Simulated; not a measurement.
We consider fcc Pt, described by PBE (PAW).

Numerical settings: plane-wave cutoff 500 eV, 20×20×1 k mesh (along the axes of the cell as run), Fermi–Dirac smearing 0.1 eV, scalar-relativistic PAW data made under PBE.

**Question.** Give the computed surface energy of the (100) face and work function of the (100) face.

**Answer.** 
- surface energy of the (100) face: 1.87 J/m²
- work function of the (100) face: 5.66 eV

The slab of 8 atoms is relaxed and unreconstructed.

Spin–orbit coupling is not included.

Static lattice: no zero-point or thermal effects.

The result took about 14 core-minutes (a rough figure).
